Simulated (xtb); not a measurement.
# CH3BO (SMILES BC=O), run twice

Wanted: the energy of CH3BO, GFN2-xTB.

The calculation is run with xtb 6.7.1.

### Step 1. The structure to begin with

CH3BO: 6 atoms, total charge 0, spin state singlet. SMILES: `BC=O`. The coordinates come from a GFN2-xTB relaxation. This is one conformer, not always the lowest.

Bond lengths: B1–C2 1.528 Å, C2–O3 1.199 Å, B1–H4 1.165 Å, B1–H5 1.165 Å, C2–H6 1.147 Å. Angles: B1–C2–O3 143.7°, B1–C2–H6 98.0°, O3–C2–H6 118.3°, C2–B1–H4 118.6°, C2–B1–H5 118.6°, H4–B1–H5 121.8°.

### Step 2. Try one

The input, mol.coord:

```
$coord
     -0.812865692508      0.184720728682     -1.199484760345  b
      0.964988645540      0.156526014903      1.076671459506  c
      2.622486326711      1.301643354642      2.112732704593  o
     -0.226464778775     -0.925795725715     -3.008840832890  h
     -2.846022029993      0.990462153700     -0.940592281271  h
      0.297877529025     -1.707556526212      1.959494813147  h
$end
```

The run is started by

```console
$ xtb mol.coord --sp --iterations 8 --parallel 1 | tee out.txt
```

Log:

```text
* xtb version 6.7.1
   ID    Z sym.   atoms
    1    5 b      1
    2    6 c      2
    3    8 o      3
    4    1 h      4-6

           -------------------------------------------------
          |                Calculation Setup                |
           -------------------------------------------------

          program call               : xtb mol.coord --sp --iterations 8 --parallel 1
          coordinate file            : mol.coord
          omp threads                :                     1

           -------------------------------------------------
          |                 G F N 2 - x T B                 |
           -------------------------------------------------

[... 2 lines left out ...]
        zeta-weighting                 0.500000
[... 34 lines left out ...]
          :  -> SCF convergence          0.1000000E-05 Eh   :
          :  -> wf. convergence          0.1000000E-03 e    :
[... 12 lines left out ...]
   *** convergence criteria cannot be satisfied within 8 iterations ***
[... 14 lines left out ...]
 SCC (total)                   0 d,  0 h,  0 min,  0.004 sec
 SCC setup                      ...        0 min,  0.000 sec (  3.303%)
 Dispersion                     ...        0 min,  0.000 sec (  1.330%)
 classical contributions        ...        0 min,  0.000 sec (  0.584%)
 integral evaluation            ...        0 min,  0.000 sec ( 13.815%)
 iterations                     ...        0 min,  0.002 sec ( 42.463%)
 molecular gradient             ...        0 min,  0.001 sec ( 32.032%)
 printout                       ...        0 min,  0.000 sec (  5.928%)

########################################################################
[ERROR] Program stopped due to fatal error
-3- Single point calculation terminated
-2- xtb_calculator_singlepoint: Electronic structure method terminated
-1- scf: Self consistent charge iterator did not converge
########################################################################
```

Standard error:

```text
ERROR STOP
Error termination. Backtrace:
abnormal termination of xtb
```

Wall time 0.12 s (1 thread of Intel Xeon at 2.50GHz (Skylake/Cascade Lake), shared host).

### Step 3. What went wrong

The run stopped without converging.

The log says `1- scf: Self consistent charge iterator did not converge`. In place of `xtb mol.coord --sp --iterations 8 --parallel 1 | tee out.txt` the sound input has `xtb struc.tmol --gfn2 --uhf 0 --iterations 12 > run.log`. 

### Step 4. Try two

The input, struc.tmol:

```
$coord
     -0.812865692508      0.184720728682     -1.199484760345  b
      0.964988645540      0.156526014903      1.076671459506  c
      2.622486326711      1.301643354642      2.112732704593  o
     -0.226464778775     -0.925795725715     -3.008840832890  h
     -2.846022029993      0.990462153700     -0.940592281271  h
      0.297877529025     -1.707556526212      1.959494813147  h
$end
```

The run is started by

```console
$ xtb struc.tmol --gfn2 --uhf 0 --iterations 12 > run.log
```

Log (excerpt; [...] marks lines left out):

```text
* xtb version 6.7.1
[...]
          :  # basis functions                  15          :
[...]
          :  # electrons                        16          :
[...]
          :  Hamiltonian                  GFN2-xTB          :
[...]
          :  net charge                          0          :
          :  unpaired electrons                  0          :
[...]
   *** convergence criteria satisfied after 12 iterations ***
[...]
         ::                     SUMMARY                     ::
         :::::::::::::::::::::::::::::::::::::::::::::::::::::
         :: total energy              -8.910646978514 Eh    ::
         :: gradient norm              0.000310391749 Eh/a0 ::
         :: HOMO-LUMO gap              3.078294592338 eV    ::
         ::.................................................::
         :: SCC energy                -9.002407178469 Eh    ::
         :: -> isotropic ES            0.035649525935 Eh    ::
         :: -> anisotropic ES          0.003722610794 Eh    ::
         :: -> anisotropic XC          0.000599579670 Eh    ::
         :: -> dispersion             -0.001707279894 Eh    ::
         :: repulsion energy           0.091760199954 Eh    ::
         :: add. restraining           0.000000000000 Eh    ::
         :: total charge               0.000000000000 e     ::
         :::::::::::::::::::::::::::::::::::::::::::::::::::::
[...]
         8        2.0000           -0.3918841             -10.6637 (HOMO)
         9                         -0.2787589              -7.5854 (LUMO)
[...]
molecular dipole:
                 x           y           z       tot (Debye)
 q only:       -0.702      -0.415      -0.504
   full:       -0.794      -0.623      -0.428       2.787
molecular quadrupole (traceless):
[...]
          | TOTAL ENERGY               -8.910646978514 Eh   |
          | GRADIENT NORM               0.000310391749 Eh/α |
          | HOMO-LUMO GAP               3.078294592338 eV   |
           -------------------------------------------------
[...]
```

Standard error:

```text
normal termination of xtb
```

Run time: 0.064 s. Hardware: 1 thread of Intel Xeon at 2.50GHz (Skylake/Cascade Lake), shared host.

### Step 5. Outcome

Level: GFN2-xTB.

| quantity | value |
| --- | --- |
| total energy | -8.91065 Eh |
| dipole moment | 2.79 D |
| HOMO energy | -10.66 eV |
| LUMO energy | -7.59 eV |
| HOMO–LUMO gap | 3.08 eV |
| dispersion energy | -4.48 kJ/mol |
| mean polarisability (D4 model) | 29.8 bohr³ |

In words: Mulliken charges run from -0.31 on O3 to +0.20 on B1.
